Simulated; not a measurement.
Job for the program: R-BHLYP/def2-TZVPPD on C2H4 (SMILES C=C) with ghost functions. Files ending in .json are basis or fitting sets from the Basis Set Exchange.

Input:
```yaml
crystal:
  periodic: [false, false, false]
  atoms:
    - {symbol: C, position_ang: [-0.24146185, 0.69802587, 4.25289228]}
    - {symbol: C, position_ang: [0.08124470, -0.58591553, 4.30494572]}
    - {symbol: H, position_ang: [-0.34138037, 1.22423195, 3.31133111]}
    - {symbol: H, position_ang: [-0.41927281, 1.27647813, 5.15146124]}
    - {symbol: H, position_ang: [0.18037240, -1.10947692, 5.24818696]}
    - {symbol: H, position_ang: [0.25949804, -1.16705123, 3.40831542]}
basis:
  gaussian:
    orbitals: def2-TZVPPD.json
    ghost_atoms:
      - {symbol: C, position_ang: [0.72255759, 0.10536951, 0.54328835]}
      - {symbol: C, position_ang: [-0.56149168, -0.21801594, 0.49865039]}
      - {symbol: H, position_ang: [1.31211242, 0.21835379, -0.35854265]}
      - {symbol: H, position_ang: [1.23772250, 0.27087242, 1.48170338]}
      - {symbol: H, position_ang: [-1.15372802, -0.33155841, 1.39853380]}
      - {symbol: H, position_ang: [-1.07401047, -0.38261182, -0.44149369]}
hamiltonian:
  xc: {name: BHLYP}
scf: {lower_state_search: off}
```

The log:

```
WARN dft: RAYON_NUM_THREADS=2 ignored (pool sized by the plan → 2); use --threads N
Functional definition: BHLYP
these checks for a lower state are left out or cut short: stability, starts, cluster_reference, orbital_swaps, neighbouring_geometries, increment
integrals: 0.16 GiB planned
1214 factors; their error is unknown
mean field: 1.70 GiB planned
mean field evaluation 1: about -2134.5308 eV, gradient 3.8e1 eV
mean field evaluation 2: about -2135.6890 eV, gradient 3.0e1 eV
mean field evaluation 4: about -2137.8882 eV, gradient 1.2e-1 eV
mean field evaluation 8: about -2137.8970 eV, gradient 4.6e-2 eV
mean field evaluation 16: about -2137.8970 eV, gradient 1.2e-6 eV
mean field -2137.89698618 eV, -78.5662651235 hartree, gradient 1.2e-6 eV, S^2 0.000000; 0 other end points of the search recorded, 0 dependent functions left out
reference -2137.89712536 eV, -78.5662702383 hartree; 8, 8 occupied and 276, 276 virtual orbitals, 1214 factors
Total energy: -2137.89712536 eV, -78.5662702383 hartree
Checks for a lower state left out: stability, starts, cluster_reference, orbital_swaps, neighbouring_geometries, increment
```

The calculation finished and met its thresholds.

Cost: roughly 3 core-seconds.
